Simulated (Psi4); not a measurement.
**MP2/cc-pVTZ-F12 (density fitting, density fitting for correlation, sweep point 2) run of [NO2]+ (SMILES O=[N+]=O)**

What is the vertical singlet–triplet gap of [NO2]+ at MP2/cc-pVTZ-F12 (density fitting, density fitting for correlation, sweep point 2)? The job is set up through a Python script.

Program for the calculation: Psi4 1.11.

## Step 1: Starting point

[NO2]+ has 3 atoms, charge +1, and is taken as a singlet. As SMILES, `O=[N+]=O`. The shape is that of a PBE0-D4/def2-TZVP optimisation.

Bond lengths: O1–N2 1.110 Å, N2–O3 1.110 Å. Angles: O1–N2–O3 180.0°.

## Step 2: A single-point energy at MP2/cc-pVTZ-F12 (density fitting, density fitting for correlation, sweep point 2)

File calc.py:

```python
import psi4

psi4.set_memory(1600000000)
psi4.set_num_threads(1)
psi4.set_output_file('psi4.out', False)

molecule = psi4.geometry("""
1 1
O     -1.08277527     1.75181391    -0.39604880
N     -0.00001890    -0.00001890     0.00000000
O      1.08279417    -1.75179501     0.39604880
units au
symmetry c1
""")

psi4.set_options({
    'basis': 'cc-pVTZ-F12',
    'puream': True,
    'scf_type': 'df',
    'num_frozen_docc': 3,
})

e, wfn = psi4.energy("mp2", return_wfn=True)
print('E =', round(e, 9))
```

Run with:

```console
$ python calc.py
```

psi4.out:

```text
[...]
  Running in c1 symmetry.
[...]
  Nuclear repulsion =   68.664162361828446
[...]
  Multiplicity = 1
[...]
  Nalpha       = 11
  Nbeta        = 11
[...]
    Number of basis functions: 159
[...]
   @DF-RHF iter   1:  -203.63549349362435    3.28090e-01   3.88842e-03 ADIIS/DIIS
[...]
   @DF-RHF iter  10:  -203.78268339990086   -9.53833e-11   3.32444e-09 DIIS
[...]
    Orbital Energies [Eh]
    ---------------------
    Doubly Occupied:
       1A    -21.103870     2A    -21.103794     3A    -16.309723
       4A     -2.115784     5A     -1.976386     6A     -1.266354
       7A     -1.201223     8A     -1.201223     9A     -1.179113
      10A     -0.922990    11A     -0.922990
[...]
  @DF-RHF Final Energy:  -203.78268339990086
   => Energetics <=
    Nuclear Repulsion Energy =             68.6641623618284456
    One-Electron Energy =                -406.2867910999161722
    Two-Electron Energy =                 133.8399453381868511
    Total Energy =                       -203.7826833999008613
[...]
 Multipole Moments:
 ------------------------------------------------------------------------------------
     Multipole            Electronic (a.u.)      Nuclear  (a.u.)        Total (a.u.)
 ------------------------------------------------------------------------------------
 L = 1.  Multiply by 2.5417464519 to convert [e a0] to [Debye]
 Dipole X            :         -0.0000182            0.0000001           -0.0000181
 Dipole Y            :          0.0000008           -0.0000000            0.0000008
 Dipole Z            :         -0.0000271            0.0000000           -0.0000271
 Magnitude           :                                                    0.0000326
[...]
```

Standard output:

```text
E = -204.493515274
```

Wall time 4.8 s (1 thread of Intel Xeon at 2.70GHz, shared host); peak memory 0.29 GiB.

## Step 3: The triplet

File no2.py:

```python
import psi4

psi4.set_memory('1600 MB')
psi4.set_num_threads(1)
psi4.set_output_file('psi4.out', False)

m = psi4.geometry("""
1 3
O     -1.08277527     1.75181391    -0.39604880
N     -0.00001890    -0.00001890     0.00000000
O      1.08279417    -1.75179501     0.39604880
units bohr
symmetry c1
""")

psi4.set_options({
    'basis': 'cc-pVTZ-F12',
    'reference': 'uhf',
    'puream': True,
    'scf_type': 'df',
    'num_frozen_docc': 3,
    'maxiter': 100,
})

e_tot, wfn = psi4.energy("mp2", return_wfn=True)
print(f'total energy {e_tot:.8f} hartree = {e_tot * 27.211386:.5f} eV')
for k, v in sorted(psi4.core.scalar_variables().items()):
    print(f'{k:45s} {v:18.10f}')
```

Run with:

```console
$ python no2.py
```

psi4.out:

```text
[...]
  Running in c1 symmetry.
[...]
  Nuclear repulsion =   68.664162361828446
[...]
  Multiplicity = 3
[...]
  Nalpha       = 12
  Nbeta        = 10
[...]
    Number of basis functions: 159
[...]
   @DF-UHF iter   1:  -203.48602448905473    4.77559e-01   3.14045e-03 DIIS/ADIIS
[...]
   @DF-UHF iter  14:  -203.61759997334457   -4.74643e-12   3.98877e-09 DIIS
[...]
   @S^2 Observed:                2.019555897E+00
[...]
    Orbital Energies [Eh]
    ---------------------
    Alpha Occupied:
       1A    -21.127301     2A    -21.127255     3A    -16.145537
       4A     -2.122616     5A     -2.000431     6A     -1.312668
       7A     -1.306534     8A     -1.200420     9A     -1.178262
      10A     -1.128655    11A     -0.970283    12A     -0.730968
    Alpha Virtual:
      13A     -0.189364    14A     -0.151187    15A     -0.079120
      16A     -0.076309    17A     -0.070279    18A     -0.021184
      19A     -0.005388    20A     -0.002277    21A      0.016303
      22A      0.053017    23A      0.064025    24A      0.068355
      25A      0.110820    26A      0.164030    27A      0.273158
[...]
  @DF-UHF Final Energy:  -203.61759997334457
   => Energetics <=
    Nuclear Repulsion Energy =             68.6641623618284456
    One-Electron Energy =                -406.5438438838477850
    Two-Electron Energy =                 134.2620815486747574
    Total Energy =                       -203.6175999733445678
  UHF NO Occupations:
  HONO-2 :   10  A 1.9959573
  HONO-1 :   11  A 1.0000000
[...]
 Multipole Moments:
 ------------------------------------------------------------------------------------
     Multipole            Electronic (a.u.)      Nuclear  (a.u.)        Total (a.u.)
 ------------------------------------------------------------------------------------
 L = 1.  Multiply by 2.5417464519 to convert [e a0] to [Debye]
 Dipole X            :          0.0000151            0.0000001            0.0000152
 Dipole Y            :         -0.0000007           -0.0000000           -0.0000007
 Dipole Z            :          0.0000076            0.0000000            0.0000076
 Magnitude           :                                                    0.0000170
[...]
```

The script printed:

```text
total energy -204.20831683 hartree = -5556.79133 eV
CURRENT CORRELATION ENERGY                         -0.5907168542
CURRENT ENERGY                                   -204.2083168275
CURRENT REFERENCE ENERGY                         -203.6175999733
CUSTOM SCS-MP2 CORRELATION ENERGY                  -0.5737812105
CUSTOM SCS-MP2 TOTAL ENERGY                      -204.1913811838
DD SOLVATION ENERGY                                 0.0000000000
HF KINETIC ENERGY                                 204.3049157109
HF POTENTIAL ENERGY                              -407.9225156842
HF TOTAL ENERGY                                  -203.6175999733
HF VIRIAL RATIO                                     1.9966358336
MP2 CORRELATION ENERGY                             -0.5907168542
MP2 DOUBLES ENERGY                                 -0.5907168542
MP2 OPPOSITE-SPIN CORRELATION ENERGY               -0.4348564528
MP2 SAME-SPIN CORRELATION ENERGY                   -0.1558604014
MP2 SINGLES ENERGY                                 -0.0000000000
MP2 TOTAL ENERGY                                 -204.2083168275
NUCLEAR REPULSION ENERGY                           68.6641623618
ONE-ELECTRON ENERGY                              -406.5438438838
PCM POLARIZATION ENERGY                             0.0000000000
PE ENERGY                                           0.0000000000
SCF ITERATION ENERGY                             -203.6175999733
SCF ITERATIONS                                     14.0000000000
SCF TOTAL ENERGY                                 -203.6175999733
SCS-MP2 CORRELATION ENERGY                         -0.5737812105
SCS-MP2 TOTAL ENERGY                             -204.1913811838
TWO-ELECTRON ENERGY                               134.2620815487
```

Run time: 5.1 s. Hardware: 1 thread of Intel Xeon at 2.70GHz, shared host; peak memory 0.29 GiB.

## Step 4: Results

At MP2/cc-pVTZ-F12 (density fitting, density fitting for correlation, sweep point 2), 3 core orbitals frozen:

| quantity | value |
| --- | --- |
| singlet: total energy | -204.49352 Eh |
| singlet: HOMO energy (Hartree–Fock orbitals) | -25.12 eV |
| singlet: LUMO energy (Hartree–Fock orbitals) | -6.04 eV |
| singlet: HOMO–LUMO gap (Hartree–Fock orbitals) | 19.08 eV |
| singlet: correlation energy (3 core orbitals frozen) | -710.8 mEh |
| triplet: total energy | -204.20832 Eh |
| triplet: HOMO energy (Hartree–Fock orbitals) (highest over α and β) | -19.89 eV |
| triplet: LUMO energy (Hartree–Fock orbitals) (lowest over α and β) | -10.12 eV |
| triplet: correlation energy (3 core orbitals frozen) | -590.7 mEh |
| triplet: ⟨S²⟩ of the reference determinant | 2.020 |
| vertical energy of the triplet above the singlet | 7.761 eV |

What this shows: At this shape the triplet lies 7.76 eV (179 kcal/mol) above the singlet.
